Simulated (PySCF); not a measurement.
C₅H₆O.
Cartesian coordinates in Å at the GFN2-xTB level; atoms count from 1:
```
atom  x, y, z in Å
C1     2.8174    0.1080    0.2454
C2     1.6903    0.2622   -0.1249
C3     0.3164    0.4276   -0.5491
C4    -0.6397   -0.3616    0.3491
C5    -2.0712   -0.2073   -0.0701
O6    -2.4623    0.4474   -0.9938
H7     3.8105   -0.0162    0.5590
H8     0.0515    1.4880   -0.5205
H9     0.2109    0.0858   -1.5824
H10   -0.5521   -0.0337    1.3891
H11   -0.3932   -1.4273    0.3329
H12   -2.7773   -0.7734    0.5717
```

Theory: TDDFT PBE0/def2-SVPD, vertical, gas phase, core orbitals frozen in the response (PySCF 2.14.0, density-fitted response routines).

Q: Predict the UV-vis stick spectrum at this level.

A: 

```csv
state,E (eV),E (hartree),f,|μ| (D),symmetry,"main configurations (H = HOMO, L = LUMO)"
S1,4.38,0.1610,0.0003,0.13,–,"H→L (80%), H-2→L (20%)"
S2,6.13,0.2253,0.0011,0.22,–,H-1→L (99%)
S3,6.18,0.2271,0.0001,0.07,–,"H-2→L (78%), H→L (19%)"
S4,6.81,0.2501,0.0000,0.01,–,"H-1→L+2 (41%), H→L+3 (21%), H-2→L+3 (16%)"
S5,7.02,0.2582,0.0063,0.49,A′,"H→L+1 (78%), H-1→L+3 (11%)"
S6,7.06,0.2595,0.0002,0.09,–,"H→L+3 (38%), H-1→L+2 (26%), H-2→L+3 (21%)"
```

Triplets, Tamm–Dancoff:

```
state  E (eV)  λ (nm)   main configurations (H = HOMO, L = LUMO)
   T1    3.74   331.7                     H→L (76%), H-2→L (23%)
   T2    5.46   227.1  H-1→L+3 (44%), H-2→L+2 (16%), H→L+2 (14%)
```

The lowest singlet comes at 283 nm (423 kJ/mol) in the ultraviolet; it is dark (f under 0.0005); its leading configuration is HOMO→LUMO (80%). The most intense listed level is S5 at 7.02 eV (176 nm, f = 0.0063), 2.64 eV above S1. Löwdin shares by element: HOMO carbon 41% or more, oxygen 38% (atoms not listed hold the other 21%); LUMO carbon 51% or more, oxygen 36%, hydrogen 6% or more. Of the 6 states listed, none reaches f = 0.01 and 4 stay under 0.0005. Weighted by f, the mean energy of these states is 6.80 eV. The oscillator strengths of these states sum to 0.008; summed over the whole spectrum of an exact calculation they would give the number of electrons, 44 (Thomas–Reiche–Kuhn). Symmetry labels in Cs follow from the direction of the transition dipole and are given only for states with f of 0.002 or more. The window holds the lowest 6 singlets.

One conformer stands for the species.

The TDDFT PBE0/def2-SVPD run behind this (12 atoms in its input) took 17 s on one thread of AMD EPYC 7B13, with a peak memory of 0.72 GiB. The host was shared with other jobs.
